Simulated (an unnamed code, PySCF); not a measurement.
Species: sum formula SiOCl$_{2}$, net charge 0, singlet state. SMILES: O=[Si](Cl)Cl
Structure (B3LYP-D3(BJ)/def2-TZVP (unnamed code) minimum search):
```
Si
O 1 1.5099
Cl 1 2.0170 2 125.67
Cl 1 2.0170 2 125.67 3 180.00
```


Property: enthalpy of formation at 298 K (from the atomisation energy, B3LYP-D3(BJ)/def2-TZVP harmonic zero-point and thermal terms from PySCF, and the atoms' enthalpies of formation in the G2/97 table, which holds older values for B and Si; no spin-orbit terms, and no core term in the frozen-core levels), in kcal/mol. Correlated levels leave the core frozen unless marked. Open shells are spin-unrestricted. No spin-orbit coupling. No relativistic terms. The coupled-cluster limit lacks core correlation, which all-electron functionals hold. CBS(X,Y): correlation extrapolated as X^-3; Hartree-Fock from the larger set. The bracket is a focal-point correction in the basis named.

```json
[
 {"level": "HF/cc-pV(T+d)Z", "program": "unnamed code", "enthalpy of formation at 298 K (kcal/mol)": "9.2"},
 {"level": "r2SCAN-D4/def2-TZVPD", "program": "unnamed code + dftd4", "enthalpy of formation at 298 K (kcal/mol)": "-115.5"},
 {"level": "r2SCAN0-D4/def2-TZVPD", "program": "unnamed code + dftd4", "enthalpy of formation at 298 K (kcal/mol)": "-100.8"},
 {"level": "wB97M-V/def2-TZVPD", "program": "unnamed code", "enthalpy of formation at 298 K (kcal/mol)": "-112.2"},
 {"level": "wB97X/def2-TZVPD", "program": "unnamed code", "enthalpy of formation at 298 K (kcal/mol)": "-108.0"},
 {"level": "RPA@PBE/cc-pV(T+d)Z", "program": "unnamed code", "enthalpy of formation at 298 K (kcal/mol)": "-68.0"},
 {"level": "RI-MP2/CBS(cc-pV(T+d)Z,cc-pV(Q+d)Z)", "program": "unnamed code", "enthalpy of formation at 298 K (kcal/mol)": "-136.2"}
]
```

Task: What does RI-MP2/CBS(aug-cc-pV(T+d)Z,aug-cc-pV(Q+d)Z)+[CCSD(T)-MP2]/aug-cc-pV(T+d)Z (unnamed code) give?

Result: -112.5 kcal/mol
